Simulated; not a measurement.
The same path of CH3NNa (6 atoms, charge 0, multiplicity 2) was run twice with different band settings. Lost on the way: C2–H6. Made: N1–H6.

These are results of UKS PBE0-D4/STO-3G, not measurements.

Relaxed end points:

```xyz
6
Properties=species:S:1:pos:R:3
N -0.767 -0.561 0.014
C 0.518 0.097 0.171
Na -1.202 1.437 0.015
H -0.730 -0.906 -1.000
H 1.371 -0.254 -0.431
H 0.810 0.187 1.230
```

```xyz
6
Properties=species:S:1:pos:R:3
N -0.364 -0.768 0.134
C 0.289 0.504 -0.282
Na -0.526 2.353 0.183
H 0.303 -1.584 0.022
H 0.800 0.239 -1.240
H -0.501 -0.744 1.183
```

Common settings: movable images 9; climbing image yes; spring 5.0 eV/Å²; optimiser quadratic models (default); start path through a guess of the saddle point; force threshold 0.03 eV/Å; end points relaxed.

| run | iteration limit |
| --- | --- |
| 1 | 60 |
| 2 | 6 |

**Question.** What does each run give, and how far can it be trusted?

**Answer.** Run 1: converged after 14 iterations, highest image 3.458 eV above the first end. Neighbouring images differ by up to 1.7 eV, so the band resolves the path poorly. A vibrational analysis at the climbing image gives one clearly imaginary mode, 2234i cm⁻¹: a first-order saddle point.
Run 2: not converged after 6 iterations, highest image 3.010 eV above the first end. The band didn't meet its force threshold, so its energies are provisional: the largest band force was still 0.88 eV/Å, and over the last iterations the top moved between 3.01 and 3.27 eV.
Limits of this set-up: minimal basis.

Timing: 5 timed runs behind this (1 unconverged or failed) lasted 22 s to 3.8 min of wall time each (median 48 s), on one thread of Intel Xeon Platinum 8259CL (Skylake/Cascade Lake). For example: PBE0-D4/STO-3G relaxation (2 runs, 6 atoms), 22 s each; PBE0-D4/STO-3G vibrational analysis, 48 s; PBE0-D4/STO-3G path search (6 atoms), 3.8 min. The times give a sense of scale, and aren't a controlled comparison. The hosts were shared, so the times are rough. The program was a development build.
